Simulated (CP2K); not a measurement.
**PM3 run of C3H2FN (SMILES N#C/C=C/F)**

What is the energy change on altering one bond length of C3H2FN at PM3? 

Program for the calculation: CP2K 2026.2.

1 further run of the same task is left out (set aside as unsound or not needed).

### 1 Starting point

The species is C3H2FN (7 atoms), meant as a singlet with charge 0. SMILES: `N#C/C=C/F`. Geometry: relaxed at GFN2-xTB.

Bond lengths: N1–C2 1.146 Å, C2–C3 1.407 Å, C3–C4 1.328 Å, C4–F5 1.330 Å, C3–H6 1.082 Å, C4–H7 1.081 Å. Angles: N1–C2–C3 178.8°, C2–C3–C4 121.7°, C3–C4–F5 121.5°, C2–C3–H6 116.8°, C4–C3–H6 121.5°, C3–C4–H7 125.7°, F5–C4–H7 112.8°.

### 2 Energy and forces at PM3

Input file run.py:

```python
import numpy as np
from ase import Atoms
from ase.calculators.cp2k import CP2K

atoms = Atoms(['N', 'C', 'C', 'C', 'F', 'H', 'H'],
              positions=[(0.657710, -2.072820, 1.309430),
                         (0.371380, -1.041380, 0.901080),
                         (0.023120, 0.237070, 0.426870),
                         (-0.241820, 0.458450, -0.855550),
                         (-0.570030, 1.669230, -1.297890),
                         (-0.017750, 1.033360, 1.157570),
                         (-0.222620, -0.283910, -1.641520)])
atoms.set_cell([9.2, 11.7, 11.0])
atoms.center()
template = """
&FORCE_EVAL
  METHOD QUICKSTEP
  &DFT
    CHARGE 0
    MULTIPLICITY 1
    &QS
      METHOD PM3
      EPS_DEFAULT 1.0E-10
      &SE
        &COULOMB
          CUTOFF [angstrom] 50
          RC_RANGE [angstrom] 0
        &END COULOMB
        &EXCHANGE
          CUTOFF [angstrom] 50
          RC_RANGE [angstrom] 0
        &END EXCHANGE
      &END SE
    &END QS
    &POISSON
      PERIODIC NONE
      POISSON_SOLVER ANALYTIC
    &END POISSON
    &SCF
      SCF_GUESS ATOMIC
      EPS_SCF 1.0E-06
      MAX_SCF 150
      ADDED_MOS 4
      &DIAGONALIZATION
        ALGORITHM STANDARD
      &END DIAGONALIZATION
      &MIXING
        METHOD DIRECT_P_MIXING
        ALPHA 0.4
      &END MIXING
    &END SCF
    &PRINT
      &MOMENTS
        PERIODIC F
        REFERENCE COM
        MAX_MOMENT 1
      &END MOMENTS
      &MO ON
        ENERGIES T
        OCCUPATION_NUMBERS T
        NDIGITS 6
        &EACH
          QS_SCF 0
        &END EACH
        ADD_LAST NUMERIC
      &END MO
      &HIRSHFELD OFF
      &END HIRSHFELD
    &END PRINT
  &END DFT
  &SUBSYS
  &END SUBSYS
&END FORCE_EVAL
"""
calc = CP2K(command="cp2k.psmp -s", label="gas", inp=template, basis_set=None, basis_set_file=None, potential_file=None, pseudo_potential=None, xc=None, cutoff=None, max_scf=None, charge=None, uks=False,
            force_eval_method=None, print_level="LOW", poisson_solver=None, stress_tensor=False)
atoms.calc = calc
print("E / eV:", round(atoms.get_potential_energy(), 6))
forces = atoms.get_forces()
print(np.array2string(forces, precision=5, suppress_small=True))
print("largest force / (eV/A): %.4f" % np.linalg.norm(forces, axis=1).max())
```

Command:

```
OMP_NUM_THREADS=1 python run.py
```

What it wrote:

```text
E / eV: -987.123062
[[ 0.49729 -1.80944  0.69791]
 [-0.33648  1.22222 -0.47457]
 [ 0.08767  0.12073  0.63636]
 [-0.16957  0.08658 -0.84066]
 [-0.07793  0.26517 -0.14166]
 [ 0.00825  0.36478  0.49818]
 [-0.00921 -0.25004 -0.37556]]
largest force / (eV/A): 2.0021
```

gas.out:

```text
CP2K| version string:                                       CP2K version 2026.2
 CP2K| Input file name                                                   gas.inp

[... 19 lines left out ...]
 *** WARNING in qs_kind_types.F:2264 :: Information provided in the input ***
[... 5 lines left out ...]
 *** WARNING in qs_kind_types.F:2264 :: Information provided in the input ***
[... 74 lines left out ...]
  *** SCF run converged in    16 steps ***
[... 9 lines left out ...]
  Heat of formation [kcal/mol]:                                 7.23532153243983
[... 14 lines left out ...]
 SE_DIPOLE| Moment [a.u.]           0.19559520      -0.60358370       0.40221008
[... 1 line left out ...]
 SE_DIPOLE| Derivative [a.u.]       0.00000000       0.00000000       0.00000000
[... 27 lines left out ...]
 -------------------------------------------------------------------------------
```

Run time: 0.91 s. Hardware: 1 thread of Arm Neoverse V1, shared host.

### 3 The distorted shape at the same level

Input file run.py:

```python
import numpy as np
from ase import Atoms
from ase.calculators.cp2k import CP2K

atoms = Atoms(['N', 'C', 'C', 'C', 'F', 'H', 'H'],
              positions=[(0.714969, -2.279084, 1.391090),
                         (0.371380, -1.041380, 0.901080),
                         (0.023120, 0.237070, 0.426870),
                         (-0.241820, 0.458450, -0.855550),
                         (-0.570030, 1.669230, -1.297890),
                         (-0.017750, 1.033360, 1.157570),
                         (-0.222620, -0.283910, -1.641520)])
atoms.set_cell([9.3, 11.9, 11.0])
atoms.center()
inp = """
&FORCE_EVAL
   METHOD QS
   &DFT
      &QS
         METHOD PM3
         EPS_DEFAULT 1.0E-10
         &SE
            &COULOMB
               CUTOFF [angstrom] 50
               RC_RANGE [angstrom] 0
            &END COULOMB
            &EXCHANGE
               CUTOFF [angstrom] 50
               RC_RANGE [angstrom] 0
            &END EXCHANGE
         &END SE
      &END QS
      &POISSON
         PERIODIC NONE
         POISSON_SOLVER ANALYTIC
      &END POISSON
      &SCF
         SCF_GUESS ATOMIC
         EPS_SCF 1.0E-06
         MAX_SCF 150
         ADDED_MOS 4
         &DIAGONALIZATION
            ALGORITHM STANDARD
         &END DIAGONALIZATION
         &MIXING
            METHOD DIRECT_P_MIXING
            ALPHA 0.4
         &END MIXING
      &END SCF
      # extra output
      &PRINT
         &MOMENTS
            PERIODIC F
            REFERENCE COM
            MAX_MOMENT 1
         &END MOMENTS
         &MO ON
            ENERGIES T
            OCCUPATION_NUMBERS T
            NDIGITS 6
            &EACH
               QS_SCF 0
            &END EACH
            ADD_LAST NUMERIC
         &END MO
         &HIRSHFELD OFF
         &END HIRSHFELD
      &END PRINT
   &END DFT
   &SUBSYS
   &END SUBSYS
&END FORCE_EVAL
"""
calc = CP2K(command="cp2k.psmp -s", label="qs", inp=inp, basis_set=None, basis_set_file=None, potential_file=None, pseudo_potential=None, xc=None, cutoff=None, max_scf=None, charge=None, uks=False,
            force_eval_method=None, print_level="LOW", poisson_solver=None, stress_tensor=False)
atoms.calc = calc
print("E / eV:", round(atoms.get_potential_energy(), 6))
forces = atoms.get_forces()
print(np.array2string(forces, precision=5, suppress_small=True))
print("largest force / (eV/A): %.4f" % np.linalg.norm(forces, axis=1).max())
```

Command:

```
OMP_NUM_THREADS=1 python run.py
```

What it wrote:

```text
E / eV: -984.984296
[[ -4.12205  14.83875  -5.88606]
 [  4.0272  -14.49816   5.75233]
 [  0.37269  -0.81378   1.15739]
 [ -0.21935   0.1528   -1.05162]
 [ -0.06419   0.21663  -0.12038]
 [  0.0132    0.36367   0.52587]
 [ -0.0075   -0.25991  -0.37752]]
largest force / (eV/A): 16.4871
```

qs.out:

```text
CP2K| version string:                                       CP2K version 2026.2
 CP2K| Input file name                                                    qs.inp

[... 19 lines left out ...]
 *** WARNING in qs_kind_types.F:2264 :: Information provided in the input ***
[... 5 lines left out ...]
 *** WARNING in qs_kind_types.F:2264 :: Information provided in the input ***
[... 77 lines left out ...]
  *** SCF run converged in    19 steps ***
[... 9 lines left out ...]
  Heat of formation [kcal/mol]:                                56.55643095775594
[... 14 lines left out ...]
 SE_DIPOLE| Moment [a.u.]           0.24936212      -0.78532447       0.49432423
[... 1 line left out ...]
 SE_DIPOLE| Derivative [a.u.]       0.00000000       0.00000000       0.00000000
[... 27 lines left out ...]
 -------------------------------------------------------------------------------
```

Run time: 0.89 s. Hardware: 1 thread of Arm Neoverse V1, shared host.

### 4 Outcome

Level: PM3.

```
                                                         quantity          value
                                        first shape: total energy   -36.27611 Eh
                                       first shape: dipole moment         1.91 D
                                         first shape: HOMO energy      -10.93 eV
                                         first shape: LUMO energy       -0.55 eV
                                       first shape: HOMO–LUMO gap       10.38 eV
                                   first shape: heat of formation   7.2 kcal/mol
                                    distorted shape: total energy   -36.19751 Eh
                                   distorted shape: dipole moment         2.44 D
                                     distorted shape: HOMO energy      -10.36 eV
                                     distorted shape: LUMO energy       -1.17 eV
                                   distorted shape: HOMO–LUMO gap        9.19 eV
                               distorted shape: heat of formation  56.6 kcal/mol
energy change with the N1–C2 bond stretched from 1.146 to 1.375 Å       2.139 eV
```

With the N1–C2 bond stretched from 1.146 to 1.375 Å the energy rises by 2.14 eV (49 kcal/mol). The first shape isn't relaxed at this level, so the change isn't measured from a minimum.
